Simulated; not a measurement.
A nudged elastic band was laid between two geometries of H6N2Si (9 atoms, charge 0, multiplicity 1).

Level of theory: UKS BHLYP-D4/6-31G* in the program.

```
movable images  : 7
climbing image  : yes
spring          : 5.0 eV/Å²
optimiser       : quadratic models (default)
start path      : through a guess of the saddle point
force threshold : 0.03 eV/Å
iteration limit : 58
end points      : relaxed
```

First end point:

```xyz
9
Properties=species:S:1:pos:R:3
N -0.798 0.149 -1.209
Si 0.403 0.388 -0.011
N 0.185 -0.780 1.222
H -0.909 -0.733 -1.674
H -1.133 0.914 -1.762
H 0.237 1.813 0.361
H 1.817 0.199 -0.415
H 0.965 -1.127 1.747
H -0.679 -0.869 1.723
```

Last end point:

```xyz
9
Properties=species:S:1:pos:R:3
N -0.716 -0.069 -1.351
Si 0.166 1.129 -0.417
N 0.247 -0.112 1.314
H -0.278 -0.762 -1.929
H -1.629 0.161 -1.697
H 1.086 0.024 1.862
H 1.559 0.593 -0.711
H 0.205 -1.073 1.005
H -0.551 0.062 1.907
```

Problem. Which bonds break or form, and what moves?

Solution. Bonds broken: Si2–H6. Bonds formed: N3–H6.

Problem. Give the energies along the band, and the barrier.

Solution. The run converged. The highest image is number 4 of 0 to 8, 80.7 kcal/mol above the first end and 44.5 kcal/mol above the last; the last end lies 36.2 kcal/mol above the first. Neighbouring images differ by up to 2.2 eV, so the band resolves the path poorly. A vibrational analysis at the climbing image gives one clearly imaginary mode, 1759i cm⁻¹: a first-order saddle point. The orbitals stay closed-shell, which can raise the energy where a bond breaks towards radicals; this wasn't checked here.

```json
{"image": "0", "path coordinate (Å)": "0.00", "energy (kcal/mol)": "0.0", "Si2–H6 (Å)": "1.48", "N3–H6 (Å)": "2.73"}
{"image": "1", "path coordinate (Å)": "0.65", "energy (kcal/mol)": "0.7", "Si2–H6 (Å)": "1.48", "N3–H6 (Å)": "2.63"}
{"image": "2", "path coordinate (Å)": "1.30", "energy (kcal/mol)": "1.9", "Si2–H6 (Å)": "1.47", "N3–H6 (Å)": "2.52"}
{"image": "3", "path coordinate (Å)": "1.96", "energy (kcal/mol)": "30.4", "Si2–H6 (Å)": "1.48", "N3–H6 (Å)": "2.00"}
{"image": "4", "path coordinate (Å)": "2.61", "energy (kcal/mol)": "80.7", "Si2–H6 (Å)": "1.63", "N3–H6 (Å)": "1.37"}
{"image": "5", "path coordinate (Å)": "3.34", "energy (kcal/mol)": "42.0", "Si2–H6 (Å)": "2.28", "N3–H6 (Å)": "1.01"}
{"image": "6", "path coordinate (Å)": "4.07", "energy (kcal/mol)": "36.5", "Si2–H6 (Å)": "2.70", "N3–H6 (Å)": "1.01"}
{"image": "7", "path coordinate (Å)": "4.80", "energy (kcal/mol)": "36.3", "Si2–H6 (Å)": "2.69", "N3–H6 (Å)": "1.01"}
{"image": "8", "path coordinate (Å)": "5.52", "energy (kcal/mol)": "36.2", "Si2–H6 (Å)": "2.69", "N3–H6 (Å)": "1.01"}
```

Problem. What is the geometry of the highest image?

Solution. 
```xyz
9
Properties=species:S:1:pos:R:3:forces:R:3
N -0.671 0.127 -1.519 0.00 0.00 0.00
Si 0.387 0.620 -0.262 0.00 0.00 0.00
N 0.216 -0.323 1.385 0.00 0.00 0.00
H -0.497 -0.645 -2.136 0.00 0.00 0.00
H -1.568 0.548 -1.663 0.00 0.00 0.00
H 0.426 1.030 1.315 0.00 0.00 0.00
H 1.707 0.054 -0.640 0.00 0.00 0.00
H 0.790 -1.096 1.702 0.00 0.00 0.00
H -0.702 -0.360 1.799 0.00 0.00 0.00
```

The band took 18 iterations and of the order of 6 core-minutes.

Run time: 5.9 min on 1 thread of Arm Neoverse V2, with other jobs on the host, peak memory 0.15 GiB.
